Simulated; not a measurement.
## Molecular dynamics of C2H4N

Input file:

```yaml
crystal:
  periodic: [false, false, false]
  atoms:
    - { symbol: C, position_ang: [-0.0314, -0.8116, 0.5181] }
    - { symbol: C, position_ang: [1.1085, -0.5037, 0.7921] }
    - { symbol: "N", position_ang: [-0.7996, 0.5328, -1.0243] }
    - { symbol: H, position_ang: [-0.9589, -1.3088, 0.5238] }
    - { symbol: H, position_ang: [2.0835, -0.1137, 0.8519] }
    - { symbol: H, position_ang: [-1.4078, 1.0882, -0.4264] }
    - { symbol: H, position_ang: [0.0056, 1.1168, -1.2351] }
magnetization:
  spin_polarized: true
  initial_magnetization: 1
basis:
  gaussian: { orbitals: "6-31G*" }
hamiltonian:
  xc: b3lyp
md:
  timestep: 0.5
  n_steps: 150
  ensemble: nve
  temperature: 300.0
  initial_velocities: maxwell_boltzmann
  seed: 398560
```

Run as:

```bash
$ dft run input.yaml --threads 1 --pin off --max-ram 2048MiB --backend cpu --events-out ev --progress --plain --runs-dir out
```

It starts from a rough guess of a transition structure, not a stationary point.

Output, in part (one step line in 6, the closing report, with atoms numbered from 0):

```
md step     0: t =     0.00 fs  T =   300.0 K  F+E_penalty+E_count = -3624.38843115 eV  E_kin = 0.193890 eV  conserved = -3624.19454116 eV  (32 SCF iters)
md step     6: t =     3.00 fs  T =   230.6 K  F+E_penalty+E_count = -3624.34297678 eV  E_kin = 0.149021 eV  conserved = -3624.19395593 eV  (36 SCF iters)
md step    12: t =     6.00 fs  T =   195.0 K  F+E_penalty+E_count = -3624.32039658 eV  E_kin = 0.126002 eV  conserved = -3624.19439431 eV  (36 SCF iters)
md step    18: t =     9.00 fs  T =   123.8 K  F+E_penalty+E_count = -3624.27398429 eV  E_kin = 0.080021 eV  conserved = -3624.19396371 eV  (33 SCF iters)
md step    24: t =    12.00 fs  T =   140.3 K  F+E_penalty+E_count = -3624.28463023 eV  E_kin = 0.090704 eV  conserved = -3624.19392669 eV  (32 SCF iters)
md step    30: t =    15.00 fs  T =   179.8 K  F+E_penalty+E_count = -3624.31056081 eV  E_kin = 0.116180 eV  conserved = -3624.19438079 eV  (37 SCF iters)
md step    36: t =    18.00 fs  T =   173.3 K  F+E_penalty+E_count = -3624.30578723 eV  E_kin = 0.112016 eV  conserved = -3624.19377092 eV  (32 SCF iters)
md step    42: t =    21.00 fs  T =   214.9 K  F+E_penalty+E_count = -3624.33297225 eV  E_kin = 0.138896 eV  conserved = -3624.19407653 eV  (36 SCF iters)
md step    48: t =    24.00 fs  T =   228.8 K  F+E_penalty+E_count = -3624.34229904 eV  E_kin = 0.147855 eV  conserved = -3624.19444412 eV  (37 SCF iters)
md step    54: t =    27.00 fs  T =   157.2 K  F+E_penalty+E_count = -3624.29528841 eV  E_kin = 0.101583 eV  conserved = -3624.19370505 eV  (32 SCF iters)
md step    60: t =    30.00 fs  T =   175.9 K  F+E_penalty+E_count = -3624.30817920 eV  E_kin = 0.113667 eV  conserved = -3624.19451176 eV  (37 SCF iters)
md step    66: t =    33.00 fs  T =   160.3 K  F+E_penalty+E_count = -3624.29777108 eV  E_kin = 0.103589 eV  conserved = -3624.19418249 eV  (31 SCF iters)
md step    72: t =    36.00 fs  T =   163.4 K  F+E_penalty+E_count = -3624.29945834 eV  E_kin = 0.105635 eV  conserved = -3624.19382369 eV  (30 SCF iters)
md step    78: t =    39.00 fs  T =   253.7 K  F+E_penalty+E_count = -3624.35881686 eV  E_kin = 0.163979 eV  conserved = -3624.19483773 eV  (37 SCF iters)
md step    84: t =    42.00 fs  T =   242.9 K  F+E_penalty+E_count = -3624.35072714 eV  E_kin = 0.156965 eV  conserved = -3624.19376231 eV  (33 SCF iters)
md step    90: t =    45.00 fs  T =   321.2 K  F+E_penalty+E_count = -3624.40185402 eV  E_kin = 0.207594 eV  conserved = -3624.19426042 eV  (35 SCF iters)
md step    96: t =    48.00 fs  T =   326.1 K  F+E_penalty+E_count = -3624.40524961 eV  E_kin = 0.210775 eV  conserved = -3624.19447428 eV  (36 SCF iters)
md step   102: t =    51.00 fs  T =   256.7 K  F+E_penalty+E_count = -3624.35926896 eV  E_kin = 0.165896 eV  conserved = -3624.19337264 eV  (30 SCF iters)
md step   108: t =    54.00 fs  T =   365.2 K  F+E_penalty+E_count = -3624.43076589 eV  E_kin = 0.236041 eV  conserved = -3624.19472526 eV  (35 SCF iters)
md step   114: t =    57.00 fs  T =   323.7 K  F+E_penalty+E_count = -3624.40305938 eV  E_kin = 0.209192 eV  conserved = -3624.19386711 eV  (31 SCF iters)
md step   120: t =    60.00 fs  T =   354.7 K  F+E_penalty+E_count = -3624.42308513 eV  E_kin = 0.229231 eV  conserved = -3624.19385372 eV  (32 SCF iters)
md step   126: t =    63.00 fs  T =   480.6 K  F+E_penalty+E_count = -3624.50555692 eV  E_kin = 0.310597 eV  conserved = -3624.19496008 eV  (36 SCF iters)
md step   132: t =    66.00 fs  T =   432.1 K  F+E_penalty+E_count = -3624.47292566 eV  E_kin = 0.279287 eV  conserved = -3624.19363884 eV  (30 SCF iters)
md step   138: t =    69.00 fs  T =   487.6 K  F+E_penalty+E_count = -3624.50970124 eV  E_kin = 0.315154 eV  conserved = -3624.19454746 eV  (37 SCF iters)
md step   144: t =    72.00 fs  T =   450.3 K  F+E_penalty+E_count = -3624.48526668 eV  E_kin = 0.291013 eV  conserved = -3624.19425355 eV  (30 SCF iters)
md step   150: t =    75.00 fs  T =   427.5 K  F+E_penalty+E_count = -3624.47002152 eV  E_kin = 0.276302 eV  conserved = -3624.19371915 eV  (31 SCF iters)
Total energy: -3624.47020011 eV, -133.1968230998 hartree
Atom 0 at     0.125334    -1.006852     0.757440 Å, force     1.803956     0.825148     0.532081 eV/Å
Atom 1 at     1.267204    -0.616451     0.946996 Å, force    -2.167544    -0.610037    -0.259424 eV/Å
Atom 2 at    -1.052316     0.766164    -1.366969 Å, force    -1.267662     0.570208     0.846652 eV/Å
Atom 3 at    -0.901886    -1.257311     0.734095 Å, force    -0.319218    -0.290646    -0.266279 eV/Å
Atom 4 at     2.217092    -0.214461     1.148958 Å, force     0.705760     0.097130    -0.013575 eV/Å
Atom 5 at    -1.653781     1.375214    -0.717350 Å, force     0.740043    -0.788748    -0.803182 eV/Å
Atom 6 at    -0.185985     1.306328    -1.387416 Å, force     0.504666     0.196945    -0.036272 eV/Å
Dipole moment:     0.088795     0.352891     0.236746 e Å
```

The run went to its last step. The conserved energy stayed within 0.17 meV per atom of its start (net change 0.12 meV per atom), so the integration is sound. A run of 0.075 ps of so small a system gives no equilibrium averages.

The planned step would form C1–N3. These pairs go: C1–N3 2.19 → 3.01 Å. In the last frame they stand as before the step, as by distances they already did in the first (other bonds may differ from the relaxed reactants and products). It ends as C2H2 + H2N. Pairs count as bonded within 1.25 times the sum of covalent radii (0.12 Å more for H–H).

Last frame:

```xyz
7
Properties=species:S:1:pos:R:3
C 0.125 -1.007 0.757
C 1.267 -0.617 0.947
N -1.052 0.766 -1.367
H -0.902 -1.257 0.734
H 2.217 -0.214 1.149
H -1.654 1.375 -0.717
H -0.186 1.306 -1.387
```

Time of the run: 4.2 min on 1 thread of Arm Neoverse V2 (shared host), peak memory 0.11 GiB.
